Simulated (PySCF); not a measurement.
# C2H5NO (Acetaldoxime) at 5 levels

Wanted: a comparison of 5 runs (HF/pcseg-2, TPSSh/STO-3G, B3LYP/6-31G*, PBE0/def2-SVP, CCSD/6-311+G**) of C2H5NO (Acetaldoxime). The job is set up through a Python script.

The calculation is run with PySCF 2.14.0.

### Step 1. The molecule

C2H5NO has 9 atoms, charge 0, and is taken as a singlet. As SMILES, `C/C=N/O`. Geometry: relaxed at PBE0-D4/def2-TZVP. This is one conformer, not always the lowest.

Bond lengths: C1–C2 1.484 Å, C2–N3 1.265 Å, N3–O4 1.386 Å, C1–H5 1.094 Å, C1–H6 1.090 Å, C1–H7 1.094 Å, C2–H8 1.092 Å, O4–H9 0.961 Å. Some angles: C1–C2–N3 120.1°, C2–N3–O4 111.8°, C1–C2–H8 119.8°, N3–C2–H8 120.1°, C2–C1–H5 110.7°, C2–C1–H6 110.4°, C2–C1–H7 110.7°, N3–O4–H9 102.9°, H5–C1–H6 109.0°, H5–C1–H7 107.0°.

### Step 2. Energy and forces at HF/pcseg-2 (run 1)

Input file calc.py:

```python
# Acetaldoxime
import pyscf.grad
from pyscf import gto, scf

mol = gto.Mole()
mol.atom = '''
C     -0.999280     0.587920     0.688160
C     -0.158930    -0.219510    -0.230580
N      1.101880    -0.122630    -0.187900
O      1.712900    -0.949740    -1.116540
H     -1.619700    -0.060530     1.313900
H     -0.373670     1.207730     1.329990
H     -1.679180     1.232480     0.123170
H     -0.631750    -0.898110    -0.944170
H      2.647720    -0.777630    -0.976020
'''
mol.basis = 'pcseg-2'
mol.max_memory = 1860
mol.verbose = 4
mol.build()

mf = scf.RHF(mol)
mf.conv_tol = 1e-10
mf.kernel()
if not mf.converged:
    mf = mf.newton().run(mf.mo_coeff, mf.mo_occ)

e_final = mf.e_tot
print('E = %.10f Eh' % e_final)
grad = mf.Gradients().kernel()
dip = mf.dip_moment()
pop, q = mf.mulliken_pop()
```

On the command line:

```
OMP_NUM_THREADS=1 python calc.py
```

Output:

```text
PySCF version 2.14.0

[... 67 lines left out ...]
converged SCF energy = -207.964826602494
[... 12 lines left out ...]
Dipole moment(X, Y, Z, Debye): -0.95034,  0.26507,  0.33505
[... 161 lines left out ...]
pop of  6 H 3dxz          0.00064
pop of  6 H 3dx2-y2       0.00034
pop of  7 H 1s            0.42869
pop of  7 H 2s            0.48701
pop of  7 H 3s            0.05083
pop of  7 H 2px           0.00148
pop of  7 H 2py           0.00265
pop of  7 H 2pz           0.00286
pop of  7 H 3px           0.00871
pop of  7 H 3py           0.01323
pop of  7 H 3pz           0.01430
pop of  7 H 3dxy          0.00055
pop of  7 H 3dyz          0.00084
pop of  7 H 3dz^2         0.00037
pop of  7 H 3dxz          0.00059
pop of  7 H 3dx2-y2       0.00039
pop of  8 H 1s            0.39859
pop of  8 H 2s            0.26029
pop of  8 H 3s            0.00438
pop of  8 H 2px           0.01324
pop of  8 H 2py           0.00272
pop of  8 H 2pz           0.00251
pop of  8 H 3px           0.02491
pop of  8 H 3py           0.02089
pop of  8 H 3pz           0.01959
pop of  8 H 3dxy          0.00207
pop of  8 H 3dyz          0.00008
pop of  8 H 3dz^2         0.00102
pop of  8 H 3dxz          0.00196
pop of  8 H 3dx2-y2       0.00279
 ** Mulliken atomic charges  **
charge of    0C =      0.14771
charge of    1C =      0.21399
charge of    2N =     -0.20313
charge of    3O =     -0.36197
charge of    4H =     -0.01593
charge of    5H =      0.00276
charge of    6H =     -0.01593
charge of    7H =     -0.01248
charge of    8H =      0.24497
```

Run time: 73 s. Hardware: 1 thread of Arm Neoverse V1, shared host; peak memory 1.4 GiB.

### Step 3. Energy and gradient at TPSSh/STO-3G (run 2)

Input file mol.xyz:

```xyz
9

C     -0.999280     0.587920     0.688160
C     -0.158930    -0.219510    -0.230580
N      1.101880    -0.122630    -0.187900
O      1.712900    -0.949740    -1.116540
H     -1.619700    -0.060530     1.313900
H     -0.373670     1.207730     1.329990
H     -1.679180     1.232480     0.123170
H     -0.631750    -0.898110    -0.944170
H      2.647720    -0.777630    -0.976020
```

Input file job.py:

```python
# Acetaldoxime
import pyscf.grad
from pyscf import gto, dft

mol = gto.Mole()
mol.atom = 'mol.xyz'
mol.max_memory = 1860
mol.charge = 0
mol.spin = 0
mol.verbose = 4
mol.basis = 'sto-3g'
mol.build()

mf = dft.RKS(mol, xc='tpssh')
mf.grids.level = 5
mf.conv_tol = 1e-10
mf.kernel()
if not mf.converged:
    mf = mf.newton().run(mf.mo_coeff, mf.mo_occ)

e_tot = mf.e_tot
print('Final energy', e_tot)
grad = mf.Gradients().kernel()
mf.analyze()
```

On the command line:

```
OMP_NUM_THREADS=1 python job.py
```

Output:

```text
PySCF version 2.14.0

[... 76 lines left out ...]
converged SCF energy = -206.460200258725
[... 15 lines left out ...]
Nuclear Repulsion Energy =             118.021263523077423
[... 2 lines left out ...]
Two-electron Coulomb Energy =          218.673181206994940
[... 4 lines left out ...]
MO #2   energy= -14.0915631153687  occ= 2
[... 2 lines left out ...]
MO #5   energy= -1.01189529900376  occ= 2
[... 2 lines left out ...]
MO #8   energy= -0.496557503191956 occ= 2
[... 2 lines left out ...]
MO #11  energy= -0.354826444269807 occ= 2
[... 2 lines left out ...]
MO #14  energy= -0.290965349540662 occ= 2
[... 2 lines left out ...]
MO #17  energy= 0.10176837626816   occ= 0
[... 2 lines left out ...]
MO #20  energy= 0.408526554221955  occ= 0
[... 2 lines left out ...]
MO #23  energy= 0.487908497392537  occ= 0
MO #24  energy= 0.563025736594707  occ= 0
MO #25  energy= 0.687977849697404  occ= 0
 ** Mulliken pop on meta-lowdin orthogonal AOs  **
 ** Mulliken pop  **
pop of  0 C 1s            1.99963
pop of  0 C 2s            1.01472
pop of  0 C 2px           1.04055
pop of  0 C 2py           1.03781
pop of  0 C 2pz           1.03333
pop of  1 C 1s            1.99974
pop of  1 C 2s            1.03105
pop of  1 C 2px           0.93739
pop of  1 C 2py           1.03106
pop of  1 C 2pz           1.02723
pop of  2 N 1s            1.99985
pop of  2 N 2s            1.57859
pop of  2 N 2px           1.22515
pop of  2 N 2py           1.15497
pop of  2 N 2pz           1.14288
pop of  3 O 1s            1.99988
pop of  3 O 2s            1.74784
pop of  3 O 2px           1.19156
pop of  3 O 2py           1.61348
pop of  3 O 2pz           1.55734
pop of  4 H 1s            0.94857
pop of  5 H 1s            0.94253
pop of  6 H 1s            0.94857
pop of  7 H 1s            0.96173
pop of  8 H 1s            0.83453
 ** Mulliken atomic charges  **
charge of    0C =     -0.12604
charge of    1C =     -0.02647
charge of    2N =     -0.10143
charge of    3O =     -0.11011
charge of    4H =      0.05143
charge of    5H =      0.05747
charge of    6H =      0.05143
charge of    7H =      0.03827
charge of    8H =      0.16547
Dipole moment(X, Y, Z, Debye):  0.14488, -0.10260, -0.11860
```

Wall time 12 s (1 thread of Arm Neoverse V1, shared host); peak memory 0.34 GiB.

Runs 3 to 4 aren't shown in full; the table further down has their settings and results.

### Step 4. The energy at CCSD/6-311+G(d,p) (run 5)

Input file calc.py:

```python
from pyscf import gto, cc

molecule = gto.Mole()
molecule.atom = '''
C     -1.888366     1.111008     1.300434
C     -0.300334    -0.414814    -0.435733
N      2.082251    -0.231737    -0.355080
O      3.236912    -1.794748    -2.109955
H     -3.060789    -0.114385     2.482911
H     -0.706134     2.282279     2.513317
H     -3.173190     2.329050     0.232758
H     -1.193834    -1.697182    -1.784223
H      5.003466    -1.469508    -1.844410
'''
molecule.max_memory = 1860
molecule.charge = 0
molecule.unit = 'bohr'
molecule.basis = '6-311+g**'
molecule.verbose = 4
molecule.build()

myscf = molecule.RHF()
myscf.conv_tol = 1e-10
myscf.kernel()
if not myscf.converged:
    myscf = myscf.newton().run(myscf.mo_coeff, myscf.mo_occ)

mycc = cc.CCSD(myscf, frozen=4)
mycc.kernel()
etot = mycc.e_tot
print(f'total energy: {etot:.8f} hartree')
myscf.analyze()
```

On the command line:

```
OMP_NUM_THREADS=1 python calc.py
```

Output:

```text
PySCF version 2.14.0

[... 101 lines left out ...]
One-electron Energy =                 -516.745495339211061
[... 12 lines left out ...]
MO #8   energy= -0.780341214897845 occ= 2
[... 10 lines left out ...]
MO #19  energy= 0.0977013638342319 occ= 0
[... 10 lines left out ...]
MO #30  energy= 0.297650296864729  occ= 0
[... 10 lines left out ...]
MO #41  energy= 0.541550247357836  occ= 0
[... 10 lines left out ...]
MO #52  energy= 0.910323249710839  occ= 0
[... 10 lines left out ...]
MO #63  energy= 1.46053200940292   occ= 0
[... 10 lines left out ...]
MO #74  energy= 1.99191247991595   occ= 0
[... 10 lines left out ...]
MO #85  energy= 2.61715953951244   occ= 0
[... 10 lines left out ...]
MO #96  energy= 3.21534372942725   occ= 0
[... 10 lines left out ...]
MO #107 energy= 4.32458896290987   occ= 0
[... 10 lines left out ...]
MO #118 energy= 51.591893083322    occ= 0
[... 91 lines left out ...]
pop of  4 H 2s            0.00577
pop of  4 H 3s            0.00195
pop of  4 H 2px           0.00042
pop of  4 H 2py           0.00036
pop of  4 H 2pz           0.00050
pop of  5 H 1s            0.87310
pop of  5 H 2s            0.00674
pop of  5 H 3s            0.00214
pop of  5 H 2px           0.00045
pop of  5 H 2py           0.00042
pop of  5 H 2pz           0.00045
pop of  6 H 1s            0.88385
pop of  6 H 2s            0.00577
pop of  6 H 3s            0.00195
pop of  6 H 2px           0.00050
pop of  6 H 2py           0.00052
pop of  6 H 2pz           0.00027
pop of  7 H 1s            0.88675
pop of  7 H 2s            0.00806
pop of  7 H 3s            0.00250
pop of  7 H 2px           0.00045
pop of  7 H 2py           0.00070
pop of  7 H 2pz           0.00078
pop of  8 H 1s            0.61556
pop of  8 H 2s            0.01299
pop of  8 H 3s            0.00674
pop of  8 H 2px           0.00169
pop of  8 H 2py           0.00173
pop of  8 H 2pz           0.00155
 ** Mulliken atomic charges  **
charge of    0C =     -0.28487
charge of    1C =      0.07297
charge of    2N =     -0.11417
charge of    3O =     -0.46540
charge of    4H =      0.10714
charge of    5H =      0.11670
charge of    6H =      0.10714
charge of    7H =      0.10076
charge of    8H =      0.35974
Dipole moment(X, Y, Z, Debye): -0.98551,  0.30763,  0.38303
```

It took 80 s on 1 thread of Arm Neoverse V1, shared host; peak memory 1.5 GiB.

### Step 5. All runs side by side

| run | level | integration grid | task | energy (Eh) | dipole moment (D) of the reference | HOMO energy (eV) | LUMO energy (eV) | wall time |
| --- | --- | --- | --- | --- | --- | --- | --- | --- |
| 1 | HF/pcseg-2 | – | gradient | -207.964827 | 1.04 | -10.54 | 2.81 | 73 s |
| 2 | TPSSh/STO-3G | 5 | gradient | -206.460200 | 0.21 | -3.79 | 2.77 | 12 s |
| 3 | B3LYP/6-31G* (spherical functions) | 5 | gradient | -209.126040 | 0.49 | -6.73 | 0.42 | 20 s |
| 4 | PBE0/def2-SVP | 5 | gradient | -208.738925 | 0.50 | -7.18 | 0.42 | 24 s |
| 5 | CCSD/6-311+G** | – | energy | -208.653133 | 1.10 | -10.57 | 1.99 | 80 s |

### Step 6. Summary of results

| quantity | value |
| --- | --- |
| run 5: total energy | -208.65313 Eh |
| run 5: dipole moment (Hartree–Fock density) | 1.10 D |
| run 5: HOMO energy (Hartree–Fock orbitals) | -10.57 eV |
| run 5: LUMO energy (Hartree–Fock orbitals) | 1.99 eV |
| run 5: HOMO–LUMO gap (Hartree–Fock orbitals) | 12.57 eV |
| run 5: correlation energy (4 core orbitals frozen) | -704.2 mEh |
| run 5: T1 diagnostic | 0.014 |

**Reading.** Over runs 1, 2, 3, 4 the dipole moment (its size) runs from 0.21 D (TPSSh/STO-3G) to 1.04 D (HF/pcseg-2). The two ends differ in method and basis. The two dipoles point in opposite directions. Over runs 1, 2, 3, 4 the HOMO–LUMO gap runs from 6.56 eV (TPSSh/STO-3G) to 13.35 eV (HF/pcseg-2). Totals of different functionals can't be ranked against each other. In run 2 the basis is minimal, so the values are rough. All runs together took 3.5 min, the longest 80 s.
